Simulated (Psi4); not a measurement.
# C3N2 (SMILES N#C[C]C#N): UMP2/aug-cc-pVDZ

What is the energy change on altering one bond length of C3N2 at UMP2/aug-cc-pVDZ? 

The results are computed with Psi4 1.11.

3 further runs of the same task are left out: 3 set aside as unsound or not needed.

**1. The structure to begin with**

C3N2 has 5 atoms, charge 0, and is taken as a triplet. SMILES: `N#C[C]C#N`. The coordinates come from a GFN2-xTB relaxation.

Bond lengths: N1–C2 1.174 Å, C2–C3 1.306 Å, C3–C4 1.306 Å, C4–N5 1.175 Å. Angles: N1–C2–C3 179.6°, C2–C3–C4 178.1°, C3–C4–N5 179.7°.

**2. A single-point energy at UMP2/aug-cc-pVDZ**

job.py

```python
import psi4

psi4.set_memory(1600000000)
psi4.set_num_threads(1)
psi4.set_output_file('psi4.out', False)

geom = psi4.geometry("""
0 3
N      1.532090    -0.692390     1.823170
C      0.795650    -0.360720     0.970750
C     -0.020320     0.001870     0.017360
C     -0.802850     0.361180    -0.964270
N     -1.504560     0.690070    -1.847020
symmetry c1
""")

options = {'basis': 'aug-cc-pVDZ', 'reference': 'uhf', 'puream': True, 'e_convergence': 1e-09, 'd_convergence': 1e-08, 'scf_type': 'pk', 'num_frozen_docc': 5, 'mp2_type': 'conv', 'maxiter': 200}
psi4.set_options(options)

E, wfn = psi4.energy("mp2", molecule=geom, return_wfn=True)
print(f'total energy {E:.8f} hartree = {E * 27.211386:.5f} eV')
```

Started as:

```bash
python job.py
```

psi4.out:

```text
[...]
  Running in c1 symmetry.
[...]
  Nuclear repulsion =  109.204505553088751
[...]
  Multiplicity = 3
[...]
  Nalpha       = 17
  Nbeta        = 15
[...]
    Number of basis functions: 115
[...]
   @UHF iter   1:  -222.31236464584779   -1.42717e+00   3.15105e-03 DIIS/ADIIS
[...]
   @UHF iter  16:  -222.44699417890408   -1.70814e-11   7.14766e-09 DIIS
[...]
   @S^2 Observed:                2.671146744E+00
[...]
    Orbital Energies [Eh]
    ---------------------
    Alpha Occupied:
       1A    -15.662555     2A    -15.662423     3A    -11.366082
       4A    -11.318366     5A    -11.318323     6A     -1.318439
       7A     -1.312695     8A     -1.142188     9A     -0.904353
      10A     -0.652537    11A     -0.645888    12A     -0.640080
      13A     -0.640078    14A     -0.585304    15A     -0.585286
      16A     -0.468605    17A     -0.468540
    Alpha Virtual:
      18A      0.049499    19A      0.071409    20A      0.074907
      21A      0.074922    22A      0.098480    23A      0.123052
      24A      0.123078    25A      0.137531    26A      0.141846
[...]
  @UHF Final Energy:  -222.44699417890408
   => Energetics <=
    Nuclear Repulsion Energy =            109.2045055530887510
    One-Electron Energy =                -515.6124152249653889
    Two-Electron Energy =                 183.9609154929725321
    Total Energy =                       -222.4469941789040774
  UHF NO Occupations:
  HONO-2 :   15  A 1.8829502
  HONO-1 :   16  A 1.0000000
[...]
 Multipole Moments:
 ------------------------------------------------------------------------------------
     Multipole            Electronic (a.u.)      Nuclear  (a.u.)        Total (a.u.)
 ------------------------------------------------------------------------------------
 L = 1.  Multiply by 2.5417464519 to convert [e a0] to [Debye]
 Dipole X            :         -0.0205743           -0.0000749           -0.0206493
 Dipole Y            :          0.0019305            0.0000063            0.0019368
 Dipole Z            :          0.0166233            0.0000649            0.0166882
 Magnitude           :                                                    0.0266203
[...]
	SCS-MP2 Total Energy (a.u.)        :  -222.99080739835946
	SOS-MP2 Total Energy (a.u.)        :  -222.93594129588379
	SCSN-MP2 Total Energy (a.u.)       :  -222.73668719997556
[...]
	SOS-PI-MP2 Total Energy (a.u.)     :  -223.01743248204707
[...]
	MP2 Total Energy (a.u.)            :  -223.01904841714747
[...]
```

The script printed:

```text
total energy -223.01904842 hartree = -6068.65741 eV
```

Wall time 18 s (1 thread of Intel Xeon Platinum 8124M at 3.00GHz (Skylake/Cascade Lake), shared host); peak memory 0.91 GiB.

**3. The distorted shape at the same level**

calc.in

```
memory 1600 mb

molecule molecule1 {
  0 3
  N      1.776883    -0.801168     2.109190
  C      1.040443    -0.469498     1.256770
  C     -0.020320     0.001870     0.017360
  C     -0.802850     0.361180    -0.964270
  N     -1.504560     0.690070    -1.847020
  symmetry c1
  no_reorient
  no_com
}

set {
  basis aug-cc-pVDZ
  reference uhf
  puream true
  e_convergence 1e-09
  d_convergence 1e-08
  scf_type pk
  num_frozen_docc 5
  mp2_type conv
  maxiter 200
}

e, wfn = energy("mp2", return_wfn=True)
```

Started as:

```bash
psi4 -n 1 calc.in calc.out
```

calc.out:

```text
[...]
  Running in c1 symmetry.
[...]
  Nuclear repulsion =  102.180998694415905
[...]
  Multiplicity = 3
[...]
  Nalpha       = 17
  Nbeta        = 15
[...]
    Number of basis functions: 115
[...]
   @UHF iter   1:  -222.16853567278335   -1.71838e+00   4.67499e-03 DIIS/ADIIS
[...]
   @UHF iter  21:  -222.37709469656019   -6.84963e-12   5.95344e-09 DIIS
[...]
   @S^2 Observed:                2.667611705E+00
[...]
    Orbital Energies [Eh]
    ---------------------
    Alpha Occupied:
       1A    -15.662838     2A    -15.662707     3A    -11.406155
       4A    -11.359492     5A    -11.320903     6A     -1.319712
       7A     -1.291797     8A     -1.109804     9A     -0.799878
      10A     -0.652849    11A     -0.632459    12A     -0.628082
      13A     -0.628038    14A     -0.562262    15A     -0.562253
      16A     -0.480841    17A     -0.480775
    Alpha Virtual:
      18A      0.050042    19A      0.068091    20A      0.076949
      21A      0.076970    22A      0.095661    23A      0.119068
      24A      0.119146    25A      0.123387    26A      0.138234
[...]
  @UHF Final Energy:  -222.37709469656019
   => Energetics <=
    Nuclear Repulsion Energy =            102.1809986944159050
    One-Electron Energy =                -501.6247830788388455
    Two-Electron Energy =                 177.0666896878627483
    Total Energy =                       -222.3770946965601922
  UHF NO Occupations:
  HONO-2 :   15  A 1.9096290
  HONO-1 :   16  A 1.0000000
[...]
 Multipole Moments:
 ------------------------------------------------------------------------------------
     Multipole            Electronic (a.u.)      Nuclear  (a.u.)        Total (a.u.)
 ------------------------------------------------------------------------------------
 L = 1.  Multiply by 2.5417464519 to convert [e a0] to [Debye]
 Dipole X            :         -6.1460261            6.0658300           -0.0801961
 Dipole Y            :          2.7055062           -2.6765590            0.0289472
 Dipole Z            :         -7.0357796            6.9813097           -0.0544699
 Magnitude           :                                                    0.1011748
[...]
	SCS-MP2 Total Energy (a.u.)        :  -222.93388386820254
	SOS-MP2 Total Energy (a.u.)        :  -222.87855273575985
	SCSN-MP2 Total Energy (a.u.)       :  -222.66924307585765
[...]
	SOS-PI-MP2 Total Energy (a.u.)     :  -222.96212907562645
[...]
	MP2 Total Energy (a.u.)            :  -222.96096979322132
[...]
```

Run time: 19 s. Hardware: 1 thread of Intel Xeon Platinum 8124M at 3.00GHz (Skylake/Cascade Lake), shared host; peak memory 0.91 GiB.

**4. Summary of results**

Level: UMP2/aug-cc-pVDZ, 5 core orbitals frozen.

```
                                                                   quantity          value
                                                  first shape: total energy  -223.01905 Eh
    first shape: HOMO energy (Hartree–Fock orbitals) (highest over α and β)      -12.75 eV
     first shape: LUMO energy (Hartree–Fock orbitals) (lowest over α and β)        0.35 eV
                   first shape: correlation energy (5 core orbitals frozen)     -572.1 mEh
                             first shape: ⟨S²⟩ of the reference determinant          2.671
                                              distorted shape: total energy  -222.96097 Eh
distorted shape: HOMO energy (Hartree–Fock orbitals) (highest over α and β)      -13.08 eV
 distorted shape: LUMO energy (Hartree–Fock orbitals) (lowest over α and β)        0.54 eV
               distorted shape: correlation energy (5 core orbitals frozen)     -583.9 mEh
                         distorted shape: ⟨S²⟩ of the reference determinant          2.668
          energy change with the C2–C3 bond stretched from 1.306 to 1.698 Å       1.580 eV
```

In words: With the C2–C3 bond stretched from 1.306 to 1.698 Å the energy rises by 1.58 eV (36 kcal/mol). The first shape isn't relaxed at this level, so the change isn't measured from a minimum. ⟨S²⟩ (first shape) is 2.67 where a pure triplet has 2.00: the reference is spin-contaminated. ⟨S²⟩ (distorted shape) is 2.67 where a pure triplet has 2.00: the reference is spin-contaminated.
